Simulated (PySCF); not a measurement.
# Telling isomers of C$_{4}$H$_{8}$N$_{2}$ apart by NMR

PySCF calculation with coordinates at the GFN2-xTB level, J: B3LYP/pcJ-1 (spin–dipole term left out of most H,H and C,H couplings) and GIAO PBE0/pcSseg-1 shieldings; in vacuum, fast rotation and ring inversion assumed for equivalent nuclei, one computed conformer, no relativistic terms.

Referencing at the same level of theory: 1H (σref 31.72) and 13C (σref 186.93) against TMS. Multiplet labels drop J under 1 Hz and among equivalent protons, and merge close values. Unscaled 3J(H,H) run several per cent high. Where no couplings were computed, multiplicities follow the n + 1 count of equivalent neighbours, and m marks all less simple cases (inequivalent or close neighbours, rings, F or P nearby). Vicinal couplings that depend on rotamer populations or ring flexing (ring, CH–CH, X–H and H–F types) are those of the one conformer. Shifts are as computed. Against solution values, carbons near 30 ppm lie about +3 ppm off and those near 130 ppm about +5 ppm. Of 1211 compounds with measured shifts, 218 miss one by over three times the rms of a fit or turn the order of signals round; such compounds aren't used in these exercises.

(1) Tabulate the signals of `CN1CCC=N1`, `C/C=N\N=C\C`, `C=N/N=C\CC` and their relative energies.

(2) What is the quickest way to tell CN1CCC=N1 from C=N/N=C\CC?

(3) What is the quickest way to tell CN1CCC=N1 from C/C=N\N=C\C?

(4) What is the quickest way to tell C/C=N\N=C\C from C=N/N=C\CC?

Answers

(1) 
```json
{"SMILES": "CN1CCC=N1", "carbon types": "1×CH 2×CH2 1×CH3", "δC": "134.1, 53.2, 42.3, 37.6", "δH": "6.09 (t, 1H), 3.10 (m, 2H), 2.98 (s, 3H), 2.82 (m, 2H)", "E rel. (kcal/mol)": "0.0"}
{"SMILES": "C/C=N\\N=C\\C", "carbon types": "2×CH 2×CH3", "δC": "128.3, 127.0, 24.2, 14.2", "δH": "6.37 (q, 1H), 6.34 (q, 1H), 2.11 (d, 3H), 1.67 (d, 3H)", "E rel. (kcal/mol)": "11.0"}
{"SMILES": "C=N/N=C\\CC", "carbon types": "1×CH 2×CH2 1×CH3", "δC": "129.3, 114.0, 23.4, 14.5", "δH": "6.12 (t, 1H), 6.03 (m, 1H), 6.02 (m, 1H), 2.00 (m, 2H), 1.12 (t, 3H)", "E rel. (kcal/mol)": "18.1"}
```

Energies are electronic energies at PBE0/pcSseg-1 on these geometries, without zero-point or thermal terms, each for the one conformer computed, which needn't be the lowest.

(2) Both give the same number of carbon signals, with the same numbers of each carbon type, so the positions decide. The first has an sp3 CH2 bonded to N at 53.2 ppm, the second a C=N carbon (CH2) at 114.0 ppm. Their most deshielded carbons lie at 134.1 and 129.3 ppm.

(3) Both give the same number of carbon signals, but DEPT or the intensities differ. The first has an sp3 CH2 bonded to N at 53.2 ppm, the second a methyl carbon (CH3) at 14.2 ppm. Their most deshielded carbons lie at 134.1 and 128.3 ppm.

(4) Both give the same number of carbon signals, but DEPT or the intensities differ. The first has a methyl carbon (CH3) at 24.2 ppm, the second a C=N carbon (CH2) at 114.0 ppm. Their most deshielded carbons lie at 128.3 and 129.3 ppm.

Wall time of the runs with 14 atoms in the input: PBE0/pcSseg-1 NMR shielding (3 runs), 18 to 39 s each; B3LYP/pcJ-1 indirect spin-spin coupling, 83 s. They ran on one thread of Arm Neoverse V1 or Intel Xeon Platinum 8259CL (where recorded). This isn't a like-for-like benchmark. Some hosts were shared with other jobs, which can slow a run.
